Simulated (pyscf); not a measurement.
H₃Si–AsH–GaH₂ + H₂ -> H₂Ga–AsH₂ + SiH₄, a four-centre exchange (singlet surface; As–Si, H–H broken, As–H, H–Si formed). Optimised with ωB97X-D3(BJ)/def2-SVP in PySCF. Energies in kJ/mol from the separated reactants.

Small-basis levels: PySCF, no dispersion term, spherical d functions. AM1 to PM7: differences of heats of formation from MOPAC, which are fitted to 298 K values and so differ in kind from electronic energies by zero-point and thermal terms. GFN2-xTB: tblite. Cost: rough CPU time at the saddle relative to B3LYP/6-31G*+LANL2DZ, from one job on a shared machine.

```csv
level,barrier,reaction energy,cost
HF/6-31G*+LANL2DZ,336.7,-43.7,0.1
MP2/6-31G*+LANL2DZ,310.9,+4.1,0.1
PBE/6-31G*+LANL2DZ,233.7,+13.9,1
B3LYP/3-21G,252.4,-1.2,1
B3LYP/LANL2DZ,253.4,-36.1,0.7
M06-2X/6-31G*+LANL2DZ,262.5,+9.0,2
B3LYP/6-311+G**+LANL2DZ,254.2,-21.2,2
PBE/def2-SVP,219.6,+13.5,4
B3LYP/def2-SVP,247.5,-11.5,3
GFN2-xTB,143.7,-65.6,–
PM6,344.3,+189.8,–
PM7,380.1,+242.2,–
ωB97M-D3(BJ)/def2-TZVP,264.5,+12.9,–
```

Against the last row the barrier runs from -120.8 (GFN2-xTB) to +115.6 kJ/mol (PM7). ωB97M-D3(BJ)/def2-TZVP has limits of its own. On the product side the descent ends in a complex (not fully relaxed), 27.2 kJ/mol under the separated species and 266.5 kJ/mol under the saddle at ωB97X-D3(BJ)/def2-TZVP. At ωB97X-D3(BJ)/def2-TZVP the barrier from the zero used here is 280.8 kJ/mol. The same reactants have a lower exit, to H₃Si–AsH₂ + GaH₃ (barrier +121.9 kJ/mol at ωB97M-D3(BJ)/def2-TZVP, against +264.5 kJ/mol here). H₃Si–AsH–GaH₂ is folded at As, so that an Si–H bond leans towards the electron-poor Ga. This is the saddle that the search found; another between the same sides may lie lower. In the def2 sets elements up to Kr have no core potential.
